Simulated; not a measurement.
Worked example: N2H4 + C4H10O → H3NO + C4H11N

Gas-phase species: N2H4 (hydrazine) `NN`, singlet; C4H10O (1-butanol) `CCCCO`, singlet; H3NO (hydroxylamine) `NO`, singlet; C4H11N `CCCCN`, singlet. The partners trade NH2 for OH: N–NH2 and C–OH bonds give way to N–OH and C–NH2.

Shapes, held fixed at every level: PBE0-D4/def2-TZVP. Flexible molecules stand in one conformer, not always the lowest. Programs: an electronic-structure code. Electronic energies: no zero-point or thermal term.

At CCSD(T)/CBS estimate; 1 Eh = 2625.50 kJ/mol:

| species | energy (Eh) |
| --- | --- |
| N2H4 | -111.764707 |
| C4H10O | -233.404277 |
| H3NO | -131.613501 |
| C4H11N | -213.537667 |

Work out ΔE of the reaction at this level.


1. Products less reactants: (-131.613501) + (-213.537667) − [(-111.764707) + (-233.404277)] = 0.017816 Eh = +46.8 kJ/mol.

Other levels give +44.5 (CCSD(T)/def2-TZVPP) to +60.7 kJ/mol (HF/def2-TZVPP). No measured value is set beside it here. The CBS estimate extrapolates MP2 from def2-TZVPP and def2-QZVPP and adds CCSD(T) − MP2 in the triple-zeta set, cores frozen.

Cost: 23 timed runs behind this (inputs of 5 to 16 atoms) took 0.76 s to 16 min of wall time each (median 7 s), on 2 to 4 threads of various AMD EPYC, Arm Neoverse and Intel Xeon processors (where recorded), plus one NVIDIA H100 GPU for one of the runs. Some hosts and some GPUs were shared, so the times are rough. The program was a development build.
